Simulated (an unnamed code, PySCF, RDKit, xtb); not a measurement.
**Which structure has the formula AlBH4O?**

Given the formula AlBH4O and nothing else, which arrangement of the atoms is the most stable in the gas at 298.15 K, and what are its properties?

Plan: many cheap relaxations first (GFN2-xTB), then density-functional screening, relaxation at PBE0-D4/def2-TZVP, vibrations and a final energy. The numbers are computed, not measured.

4 further runs of the same task are left out: 4 set aside as unsound or not needed.

**1. Possible bonding patterns**

A program enumerates the bonding patterns with one Lewis structure each (two rings at most, one unusual centre or charged pair), with their diastereomers. O–O, O–halogen and N–halogen bonds and N–N–N chains are not drawn. That gives 10 candidates.

| label | SMILES | spin |
| --- | --- | --- |
| c082 | [BH3-][Al+][OH] | singlet |
| c198 | B=[O+][AlH3-] | singlet |
| c268 | O[BH][AlH2] | singlet |
| c322 | O[BH2-][AlH+] | singlet |
| c572 | [BH2-]1[OH+][AlH]1 | singlet |
| c633 | [BH+][AlH2-][OH] | singlet |
| c715 | [BH2][AlH][OH] | singlet |
| c803 | B[O][AlH2] | singlet |
| c894 | O[B+][AlH3-] | singlet |
| c922 | [BH]1[OH+][AlH2-]1 | singlet |

Candidates are built by distance geometry, with a force field where one applies, in up to four conformers (letters a to d). 16 starts with atoms placed at random are added, to find patterns that the rules miss.

**2. Search with GFN2-xTB**

All 26 starts are relaxed the same way. One of them, c082a (enumerated, embedded by distance geometry and UFF), in full:

File start.xyz:

```xyz
7
c082a
Al     1.760278    -0.387686    -2.027098
B      1.526387     1.246110    -0.751739
O      2.024324    -1.834799    -3.143769
H      1.235211     2.223019    -1.417078
H      2.532786     1.440193    -0.140875
H      0.629721     1.037352    -0.005793
H      2.988913    -1.979320    -3.140475
```

On the command line:

```
$ xtb start.xyz --gfn 2 --opt
```

Output, cut to the lines that bear on the results:

```text
* xtb version 6.7.1
[...]
          :  # basis functions                  22          :
[...]
          :  # electrons                        16          :
[...]
          :  Hamiltonian                  GFN2-xTB          :
[...]
          :  net charge                          0          :
          :  unpaired electrons                  0          :
[...]
   *** convergence criteria satisfied after 15 iterations ***
[...]
   *** GEOMETRY OPTIMIZATION CONVERGED AFTER 17 ITERATIONS ***
[...]
   *** convergence criteria satisfied after 3 iterations ***
[...]
         ::                     SUMMARY                     ::
         :::::::::::::::::::::::::::::::::::::::::::::::::::::
         :: total energy              -8.463660703933 Eh    ::
         :: gradient norm              0.000906002213 Eh/a0 ::
         :: HOMO-LUMO gap              3.937291638695 eV    ::
         ::.................................................::
         :: SCC energy                -8.536631214100 Eh    ::
         :: -> isotropic ES            0.047973626658 Eh    ::
         :: -> anisotropic ES          0.009064534230 Eh    ::
         :: -> anisotropic XC         -0.004431187559 Eh    ::
         :: -> dispersion             -0.002642125373 Eh    ::
         :: repulsion energy           0.072970510167 Eh    ::
         :: add. restraining           0.000000000000 Eh    ::
         :: total charge               0.000000000000 e     ::
         :::::::::::::::::::::::::::::::::::::::::::::::::::::
[...]
         8        2.0000           -0.3439410              -9.3591 (HOMO)
         9                         -0.1992482              -5.4218 (LUMO)
[...]
     #   Z          covCN         q      C6AA      α(0)
     1  13          1.637     0.313   193.092    34.054
     2   5          3.694     0.096    20.853     7.395
     3   8          1.541    -0.430    21.513     6.257
     4   1          0.931    -0.097     5.456     3.652
     5   1          0.931    -0.097     5.450     3.650
     6   1          0.931    -0.097     5.455     3.652
     7   1          0.806     0.311     0.688     1.303
[...]
     #   Z sym  total        # sym  WBO       # sym  WBO       # sym  WBO
 ---------------------------------------------------------------------------
     1  13      2.876 --     3      1.476     2      0.996     5      0.122
                             4      0.122     6      0.122
     2   5      3.634 --     1      0.996     6      0.866     4      0.865
                             5      0.865
     3   8      2.369 --     1      1.476     7      0.854
     4   1      0.991 --     2      0.865     1      0.122
     5   1      0.991 --     2      0.865     1      0.122
     6   1      0.991 --     2      0.866     1      0.122
     7   1      0.903 --     3      0.854
 ---------------------------------------------------------------------------
[...]
molecular dipole:
                 x           y           z       tot (Debye)
 q only:        0.257      -0.851      -0.642
   full:        0.305      -1.013      -0.765       3.317
molecular quadrupole (traceless):
[...]
          | TOTAL ENERGY               -8.463660703933 Eh   |
          | GRADIENT NORM               0.000906002213 Eh/α |
          | HOMO-LUMO GAP               3.937291638695 eV   |
           -------------------------------------------------
[...]
```

**3. Distinct minima at GFN2-xTB**

26 of the 26 relaxations converged; 14 ended on a minimum already found. 12 distinct structures remain:

| label | start | SMILES after | spin | energy (kcal/mol) | note |
| --- | --- | --- | --- | --- | --- |
| c346 | random and drawn | B[O][AlH2] | singlet | 0.0 |  |
| c054 | random and drawn | B=[O+][AlH3-] | singlet | 16.4 |  |
| c082a | drawn and random | [BH3-][Al+][OH] | singlet | 36.0 |  |
| c352 | random and drawn | [BH2][AlH][OH] | singlet | 54.6 |  |
| c633a | drawn | [BH2][AlH][OH] | singlet | 55.3 | bonds changed |
| c222 | random and drawn | [BH]1[OH+][AlH2-]1 | singlet | 67.7 |  |
| c312 | random | [B][O][AlH2].[H][H] ‡ | singlet | 72.4 | fell apart |
| c351 | random | [B][O][AlH2].[H][H] ‡ | singlet | 72.8 | fell apart |
| c268a | drawn | O[BH][AlH2] | singlet | 74.8 |  |
| c558 | random and drawn | O[B+][AlH3-] | singlet | 82.8 |  |
| c466 | random | [OH][AlH]12[H][B]1[H]2 ‡ | singlet | 99.3 |  |
| c004 | random | [BH][AlH][OH2] ‡ | singlet | 162.9 |  |

‡ marks the bonded skeleton alone, with all bonds drawn single: no Lewis structure was assigned that passes a check against the bond lengths.

**4. Single points on the low minima**

A choice of the minima (the low ones first, few conformers of a pattern, up to a cap) and the lowest that fell apart get a single point at r2SCAN-D4/def2-SVP on the tight-binding geometry, and one at HF/STO-3G for comparison. The lowest singlets are also tried as triplets at the same geometry (label ending in t). The first, c346:

File input.yaml:

```yaml
crystal:
  periodic: [false, false, false]
  atoms:
    - {symbol: Al, position_ang: [-0.220552, -1.040111, -0.234780]}
    - {symbol: B, position_ang: [1.210820, 1.554715, -0.681391]}
    - {symbol: O, position_ang: [0.574317, 0.396955, -0.482554]}
    - {symbol: H, position_ang: [1.331076, 2.310086, 0.213824]}
    - {symbol: H, position_ang: [0.557942, -2.215824, 0.363814]}
    - {symbol: H, position_ang: [1.642369, 1.802439, -1.748371]}
    - {symbol: H, position_ang: [-1.703032, -1.131190, -0.612562]}
basis:
  gaussian:
    orbitals: def2-SVP
magnetization:
  spin_polarized: false
hamiltonian:
  xc: r2scan
  dispersion: d4
scf:
  lower_state_search: "off"
```

On the command line:

```
$ dft run input.yaml --threads 2 --pin off --max-ram 4350MiB --events-out events.jsonl --progress --plain --runs-dir runs
```

Output:

```text
Warning: RAYON_NUM_THREADS=2 ignored (pool sized by the plan → 2); use --threads N
Functional definition: r2SCAN
  name "r2SCAN"
  parameter k0 = 0.174
  parameter k1 = 0.065
  parameter a1 = 4.9479
  exchange = r2scan_x(k0 = k0, k1 = k1, a1 = a1)
  correlation = r2scan_c
these checks for a lower state are left out or cut short: stability, starts, cluster_reference, orbital_swaps, neighbouring_geometries, increment
722 factors; their error is unknown
mean field evaluation 1: about -9375.5084 eV, gradient 5.1e1 eV
mean field evaluation 2: about -9348.7025 eV, gradient 1.2e2 eV
mean field evaluation 4: about -9380.4257 eV, gradient 3.6e0 eV
mean field evaluation 8: about -9380.4369 eV, gradient 2.5e-2 eV
mean field -9380.43689823 eV, -344.7246977215 hartree, gradient 5.1e-6 eV, S^2 0.000000; 0 other end points of the search recorded, 0 dependent functions left out
reference -9380.43690996 eV, -344.7246981525 hartree; 15, 15 occupied and 51, 51 virtual orbitals, 722 factors
Total energy: -9380.45817772 eV, -344.7254797282 hartree
Checks for a lower state left out: stability, starts, cluster_reference, orbital_swaps, neighbouring_geometries, increment
```

It took 0.73 s on 2 threads of Arm Neoverse V2, shared host.

Relative energies in kcal/mol, each column from its lowest structure that stays in one piece:

| label | SMILES | spin | GFN2-xTB | HF/STO-3G | r2SCAN-D4/def2-SVP |
| --- | --- | --- | --- | --- | --- |
| c346 | B[O][AlH2] | singlet | 0.0 | 0.0 | 0.0 |
| c054 | B=[O+][AlH3-] | singlet | 16.4 | 32.4 | 26.6 |
| c082a | [BH3-][Al+][OH] | singlet | 36.0 | 63.3 | 29.8 |
| c352 | [BH2][AlH][OH] | singlet | 54.6 | 80.3 | 48.7 |
| c312 | [B][O][AlH2].[H][H] ‡ | singlet | 72.4 | 88.6 | 60.5 |
| c346t | B[O][AlH2] | triplet | – | – | 116.8 |
| c082at | [BH3-][Al+][OH] | triplet | – | – | 123.3 |
| c054t | B=[O+][AlH3-] | triplet | – | – | 155.4 |

‡ marks the bonded skeleton alone, with all bonds drawn single: no Lewis structure was assigned that passes a check against the bond lengths.

**5. Relaxing the best candidates**

3 candidates are relaxed at PBE0-D4/def2-TZVP (chosen among the lowest in one piece). The first, c346:

File input.yaml:

```yaml
crystal:
  periodic: [false, false, false]
  atoms:
    - symbol: Al
      position_ang: [-0.220552, -1.040111, -0.234780]
    - symbol: B
      position_ang: [1.210820, 1.554715, -0.681391]
    - symbol: O
      position_ang: [0.574317, 0.396955, -0.482554]
    - symbol: H
      position_ang: [1.331076, 2.310086, 0.213824]
    - symbol: H
      position_ang: [0.557942, -2.215824, 0.363814]
    - symbol: H
      position_ang: [1.642369, 1.802439, -1.748371]
    - symbol: H
      position_ang: [-1.703032, -1.131190, -0.612562]
basis:
  gaussian:
    orbitals: def2-TZVP
relax:
  f_tol: 0.003
scf:
  lower_state_search: "off"
hamiltonian:
  xc: pbe0
  dispersion: d4
magnetization:
  spin_polarized: false
```

On the command line:

```
$ dft run input.yaml --threads 2 --pin off --max-ram 4350MiB --events-out events.jsonl --progress --plain --runs-dir runs
```

Output, cut to the lines that bear on the results:

```text
Warning: RAYON_NUM_THREADS=2 ignored (pool sized by the plan → 2); use --threads N
[...]
Functional definition: PBE0
  name "PBE0"
[...]
775 factors; their error is unknown
[...]
mean field -9381.91660346 eV, -344.7790758856 hartree, gradient 6.7e-7 eV, S^2 0.000000; 0 other end points of the search recorded, 0 dependent functions left out
[...]
reference -9381.91663900 eV, -344.7790771916 hartree; 15, 15 occupied and 108, 108 virtual orbitals, 775 factors
relax step   1: F+E_penalty+E_count = -9381.99222319 eV  Δ(F+E_penalty+E_count) = +0.000e0 eV  max|allowed force component| = 6.696e-1 eV/Å  Δτ_max = 0.0000 Å  (14 SCF iters, accepted)
[...]
relax step   3: F+E_penalty+E_count = -9382.04785281 eV  Δ(F+E_penalty+E_count) = -2.800e-3 eV  max|allowed force component| = 4.797e-1 eV/Å  Δτ_max = 0.0247 Å  (20 SCF iters, accepted)
[...]
relax step   9: F+E_penalty+E_count = -9382.05238365 eV  Δ(F+E_penalty+E_count) = -5.215e-7 eV  max|allowed force component| = 8.720e-5 eV/Å  Δτ_max = 0.0006 Å  (13 SCF iters, accepted)
Total energy: -9382.05241897 eV, -344.7840670137 hartree
Atom 0 at    -0.231721    -1.057464    -0.231268 Å, force     0.000043    -0.000020     0.000001 eV/Å
Atom 1 at     1.210842     1.554291    -0.680957 Å, force     0.000059     0.000075    -0.000006 eV/Å
Atom 2 at     0.573678     0.400969    -0.482548 Å, force    -0.000016    -0.000035     0.000063 eV/Å
Atom 3 at     1.267043     2.362899     0.209826 Å, force    -0.000004    -0.000009    -0.000087 eV/Å
Atom 4 at     0.619220    -2.260280     0.328481 Å, force     0.000004    -0.000072     0.000017 eV/Å
Atom 5 at     1.722845     1.774163    -1.748667 Å, force    -0.000044     0.000022     0.000044 eV/Å
Atom 6 at    -1.768967    -1.097508    -0.576887 Å, force    -0.000043     0.000039    -0.000032 eV/Å
Dipole moment:    -0.108830    -0.197023     0.033940 e Å
Checks for a lower state left out: stability, starts, cluster_reference, orbital_swaps, neighbouring_geometries, increment
```

It took 10 s on 2 threads of Arm Neoverse V2, shared host.

Energy change by step (eV): 0.0000, -0.0528, -0.0556, -0.0597, -0.0601, -0.0600, -0.0602, -0.0602, -0.0602.

After the run. Bond lengths: Al1–O3 1.685 Å, B2–O3 1.332 Å, B2–H4 1.204 Å, Al1–H5 1.576 Å, B2–H6 1.204 Å, Al1–H7 1.576 Å. Angles: Al1–O3–B2 180.0°, O3–Al1–H5 117.1°, O3–Al1–H7 117.1°, O3–B2–H4 119.6°, O3–B2–H6 119.6°, H5–Al1–H7 125.8°, H4–B2–H6 120.9°.

**6. The relaxed candidates**

| label | spin | r2SCAN-D4/def2-SVP (kcal/mol) | PBE0-D4/def2-TZVP, relaxed (kcal/mol) | time |
| --- | --- | --- | --- | --- |
| c346 | singlet | 0.0 | 0.0 | 10 s |
| c082a | singlet | 29.8 | 26.0 | 38 s |
| c054 | singlet | 26.6 | 28.9 | 7.8 s |

c346: Bond lengths: Al1–O3 1.685 Å, B2–O3 1.332 Å, B2–H4 1.204 Å, Al1–H5 1.576 Å, B2–H6 1.204 Å, Al1–H7 1.576 Å. Angles: Al1–O3–B2 180.0°, O3–Al1–H5 117.1°, O3–Al1–H7 117.1°, O3–B2–H4 119.6°, O3–B2–H6 119.6°, H5–Al1–H7 125.8°, H4–B2–H6 120.9°.

c082a: Bond lengths: Al1–B2 2.089 Å, Al1–O3 1.663 Å, B2–H4 1.210 Å, B2–H5 1.206 Å, B2–H6 1.209 Å, O3–H7 0.951 Å. Angles: B2–Al1–O3 178.6°, Al1–B2–H4 99.2°, Al1–B2–H5 102.9°, Al1–B2–H6 100.2°, Al1–O3–H7 151.5°, H4–B2–H5 116.7°, H4–B2–H6 116.2°, H5–B2–H6 116.9°.

c054: Bond lengths: Al1–O3 2.001 Å, B2–O3 1.200 Å, Al1–H4 1.598 Å, Al1–H5 1.598 Å, B2–H6 1.171 Å, Al1–H7 1.598 Å. Angles: Al1–O3–B2 179.9°, O3–Al1–H4 98.5°, O3–Al1–H5 98.4°, O3–Al1–H7 98.5°, O3–B2–H6 180.0°, H4–Al1–H5 117.9°, H4–Al1–H7 117.9°, H5–Al1–H7 117.9°.

**7. Vibrations and thermal terms**

The lowest few in one piece go on as finalists. Harmonic vibrations at PBE0-D4/def2-TZVP test each finalist and give the zero-point energy and the thermal terms. The first, c346:

File input.yaml:

```yaml
crystal:
  periodic: [false, false, false]
  atoms:
    - symbol: Al
      position_ang: [-0.231721, -1.057464, -0.231268]
    - symbol: B
      position_ang: [1.210842, 1.554291, -0.680957]
    - symbol: O
      position_ang: [0.573678, 0.400969, -0.482548]
    - symbol: H
      position_ang: [1.267043, 2.362899, 0.209826]
    - symbol: H
      position_ang: [0.619220, -2.260280, 0.328481]
    - symbol: H
      position_ang: [1.722845, 1.774163, -1.748667]
    - symbol: H
      position_ang: [-1.768967, -1.097508, -0.576887]
basis:
  gaussian:
    orbitals: def2-TZVP
hamiltonian:
  xc: {name: PBE0}
  dispersion: d4
scf:
  lower_state_search: off
phonons: {}
```

On the command line:

```
$ dft run input.yaml --threads 2 --pin off --max-ram 4350MiB --events-out events.jsonl --progress --plain --runs-dir runs
```

Output, cut to the lines that bear on the results:

```text
Warning: RAYON_NUM_THREADS=2 ignored (pool sized by the plan → 2); use --threads N
Functional definition: PBE0
  name "PBE0"
[...]
775 factors; their error is unknown
[...]
mean field -9381.97721316 eV, -344.7813032510 hartree, gradient 2.3e-6 eV, S^2 0.000000; 0 other end points of the search recorded, 0 dependent functions left out
[...]
reference -9381.97724844 eV, -344.7813045474 hartree; 15, 15 occupied and 108, 108 virtual orbitals, 775 factors
[...]
775 factors; their error is unknown
mean field -9381.97712197 eV, -344.7812999001 hartree, gradient 1.5e-6 eV, S^2 0.000000; 0 other end points of the search recorded, 0 dependent functions left out
[...]
reference -9381.97715725 eV, -344.7813011965 hartree; 15, 15 occupied and 108, 108 virtual orbitals, 775 factors
[...]
775 factors; their error is unknown
[...]
Total energy: -9382.05242107 eV, -344.7840670907 hartree
Atom 0 at    -0.231721    -1.057464    -0.231268 Å, force     0.000056    -0.000013     0.000001 eV/Å
Atom 1 at     1.210842     1.554291    -0.680957 Å, force     0.000056     0.000059    -0.000007 eV/Å
Atom 2 at     0.573678     0.400969    -0.482548 Å, force    -0.000011    -0.000021     0.000063 eV/Å
Atom 3 at     1.267043     2.362899     0.209826 Å, force    -0.000007    -0.000005    -0.000089 eV/Å
Atom 4 at     0.619220    -2.260280     0.328481 Å, force     0.000013    -0.000084     0.000020 eV/Å
Atom 5 at     1.722845     1.774163    -1.748667 Å, force    -0.000041     0.000025     0.000047 eV/Å
Atom 6 at    -1.768967    -1.097508    -0.576887 Å, force    -0.000066     0.000039    -0.000034 eV/Å
Dipole moment:    -0.108830    -0.197022     0.033941 e Å
Vibrations: 110.38 117.55 218.67 553.75 611.10 678.00 786.12 1007.06 1056.61 1244.62 1461.66 1960.53 1971.44 2522.12 2596.79 cm⁻¹, zero-point energy 1.047444 eV
Checks for a lower state left out: stability, starts, cluster_reference, orbital_swaps, neighbouring_geometries, increment
```

Run time: 39 s. Hardware: 2 threads of Arm Neoverse V2, shared host.

**8. c082a is a saddle point: moving off it**

The lowest mode of c082a is imaginary, 25i cm⁻¹. The structure is pushed 0.25 Å along it and relaxed again.

File input.yaml:

```yaml
crystal:
  periodic: [false, false, false]
  atoms:
    - symbol: Al
      position_ang: [2.086242, -0.297593, -1.854524]
    - symbol: B
      position_ang: [1.480983, 1.315926, -0.690481]
    - symbol: O
      position_ang: [2.522707, -1.596351, -2.809422]
    - symbol: H
      position_ang: [1.225890, 2.135069, -1.556589]
    - symbol: H
      position_ang: [2.446516, 1.530674, -0.010763]
    - symbol: H
      position_ang: [0.530379, 0.812378, -0.138367]
    - symbol: H
      position_ang: [2.234725, -2.359477, -3.374607]
basis:
  gaussian: {orbitals: def2-TZVP}
relax: {f_tol: 0.003}
hamiltonian: {xc: {name: PBE0}, dispersion: d4}
scf: {lower_state_search: off}
```

On the command line:

```
$ dft run input.yaml --threads 2 --pin off --max-ram 4350MiB --events-out events.jsonl --progress --plain --runs-dir runs
```

Output, cut to the lines that bear on the results:

```text
Warning: RAYON_NUM_THREADS=2 ignored (pool sized by the plan → 2); use --threads N
[...]
Functional definition: PBE0
  name "PBE0"
[...]
775 factors; their error is unknown
[...]
mean field -9380.79819281 eV, -344.7379750523 hartree, gradient 1.0e-6 eV, S^2 0.000000; 0 other end points of the search recorded, 0 dependent functions left out
[...]
reference -9380.79822555 eV, -344.7379762555 hartree; 15, 15 occupied and 108, 108 virtual orbitals, 775 factors
relax step   1: F+E_penalty+E_count = -9380.87893125 eV  Δ(F+E_penalty+E_count) = +0.000e0 eV  max|allowed force component| = 1.535e0 eV/Å  Δτ_max = 0.0000 Å  (16 SCF iters, accepted)
[...]
relax step   7: F+E_penalty+E_count = -9380.92388405 eV  Δ(F+E_penalty+E_count) = -3.127e-5 eV  max|allowed force component| = 9.102e-4 eV/Å  Δτ_max = 0.0051 Å  (21 SCF iters, accepted)
[...]
relax step  24: F+E_penalty+E_count = -9380.92394825 eV  Δ(F+E_penalty+E_count) = -1.078e-5 eV  max|allowed force component| = 6.938e-4 eV/Å  Δτ_max = 0.0069 Å  (21 SCF iters, accepted)
Total energy: -9380.92398073 eV, -344.7425976730 hartree
Atom 0 at     2.068551    -0.289260    -1.887457 Å, force     0.000119     0.000215    -0.000339 eV/Å
Atom 1 at     1.481324     1.320549    -0.693586 Å, force     0.000129    -0.000186     0.000079 eV/Å
Atom 2 at     2.493150    -1.588659    -2.833665 Å, force    -0.000198     0.000376    -0.000331 eV/Å
Atom 3 at     1.227252     2.148800    -1.535074 Å, force    -0.000075     0.000419     0.000088 eV/Å
Atom 4 at     2.455766     1.513952    -0.009808 Å, force    -0.000048    -0.000002     0.000236 eV/Å
Atom 5 at     0.531919     0.805290    -0.147689 Å, force    -0.000022    -0.000129    -0.000096 eV/Å
Atom 6 at     2.269480    -2.370046    -3.327474 Å, force     0.000094    -0.000694     0.000362 eV/Å
Dipole moment:     0.070359    -0.723292    -0.504655 e Å
Checks for a lower state left out: stability, starts, cluster_reference, orbital_swaps, neighbouring_geometries, increment
```

It took 24 s on 2 threads of Arm Neoverse V2, shared host.

The energy changes by -0.00 kcal/mol.

**9. Thermal terms of the finalists**

At 298.15 K and 1 atm, ideal gas, rigid rotor and harmonic oscillator:

| label | SMILES | spin | point group | lowest mode (cm⁻¹) | zero-point (kcal/mol) | G − E (kcal/mol) |
| --- | --- | --- | --- | --- | --- | --- |
| c346 | B[O][AlH2] | singlet | C2v | 110 | 24.2 | 7.5 |
| c082a | [BH3-][Al+][OH] | singlet | C1 | 18i | 25.0 | 6.7 |
| c054 | B=[O+][AlH3-] | singlet | C3v | 103 | 22.6 | 5.9 |

Chiral structures get −RT ln 2 for their mirror image.

c082a keeps an imaginary mode, a small one that points to a nearly free motion; the harmonic terms are rough for it.

**10. Last filter: a higher level**

Each finalist gets a single point at CCSD(T)/def2-TZVPP.

c346, CCSD(T)/def2-TZVPP:

File input.yaml:

```yaml
crystal:
  periodic: [false, false, false]
  atoms:
    - {symbol: Al, position_ang: [-0.231721, -1.057464, -0.231268]}
    - {symbol: B, position_ang: [1.210842, 1.554291, -0.680957]}
    - {symbol: O, position_ang: [0.573678, 0.400969, -0.482548]}
    - {symbol: H, position_ang: [1.267043, 2.362899, 0.209826]}
    - {symbol: H, position_ang: [0.619220, -2.260280, 0.328481]}
    - {symbol: H, position_ang: [1.722845, 1.774163, -1.748667]}
    - {symbol: H, position_ang: [-1.768967, -1.097508, -0.576887]}
basis:
  gaussian:
    orbitals: def2-TZVPP
correlation:
  method: ccsd_t
  frozen_orbitals: {O: 1, B: 1, Al: 5, H: 0}
```

On the command line:

```
$ dft run input.yaml --threads 2 --pin off --max-ram 4350MiB --events-out events.jsonl --progress --plain --runs-dir runs
```

Output, cut to the lines that bear on the results:

```text
Warning: RAYON_NUM_THREADS=2 ignored (pool sized by the plan → 2); use --threads N
Functional definition: HF
  name "HF"
[...]
949 factors; integrals over basis functions are off by at most 1.5e-3 eV
[...]
mean field -9358.69991251 eV, -343.9258782300 hartree, gradient 1.3e-6 eV, S^2 0.000000; 0 other end points of the search recorded, 0 dependent functions left out
7 core orbitals not correlated: weight in the atoms' cores, before any rotation towards them, 1.000 or more for the frozen orbitals, at most 0.000 for the correlated occupied ones
reference -9358.69991251 eV, -343.9258782300 hartree; 8, 8 occupied and 145, 145 virtual orbitals, 949 factors
second order -11.36190715 eV of doubles, -0.00000000 eV of singles
cycle   1  -11.72774742 eV  change   -3.7e-1 eV  update   8.6e-2
[...]
cycle   9  -12.15637095 eV  change   -1.7e-5 eV  update   1.6e-5
perturbative correction -0.38471151 eV, -0.0141378873 hartree
Total energy: -9371.24099497 eV, -344.3867545099 hartree
```

It took 11 s on 2 threads of Arm Neoverse V2, shared host; peak memory 1.1 GiB.

(Part 1 of 2 ends here.)
